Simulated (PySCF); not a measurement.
# Curvature of the energy in the electron number along group 16

Calculated with PySCF 2.14, in def2-TZVP, non-relativistic, def2-TZVP with the def2 core potential (28 electrons), ECP, def2-TZVP with the def2 core potential (60 electrons), ECP: one orbital is emptied in steps, and each cell gives the departure of E from the straight line at half an electron, in eV (from a cubic fit). The exact functional gives zero.

```tsv
species	orbital	LDA	PBE	r2SCAN	PBE0	BHandHLYP	LC-wPBE	UHF
O	2p beta	-1.69	-1.66	-1.45	-1.11	-0.62	-0.39	0.46
S	3p beta	-1.13	-1.08	-0.98	-0.75	-0.47	-0.05	0.24
Se	4p beta	-1.04	-1.00	-0.90	-0.70	-0.45	-0.03	0.20
Te	5p beta	-0.91	-0.88	-0.79	-0.62	-0.40	0.02	0.17
Po	6p beta	-0.88	-0.84	-0.75	-0.59	-0.39	0.03	0.15
```

Task: How does the mean departure depend on the functional?

Result: LDA -1.13 eV; PBE -1.09 eV; r2SCAN -0.98 eV; PBE0 -0.75 eV; BHandHLYP -0.47 eV; LC-wPBE -0.09 eV; UHF 0.25 eV. Semilocal functionals are convex (delocalisation error), Hartree-Fock is concave or straight, and exact exchange removes curvature roughly in proportion to its share, so among the functionals the range-separated hybrids usually come closest to zero.

No spin-orbit coupling is included.

Run times: 35 timed runs behind this took 0.11 to 14 s of wall time each (median 2.7 s), on one thread of various Arm Neoverse processors. The hosts were shared with other jobs.
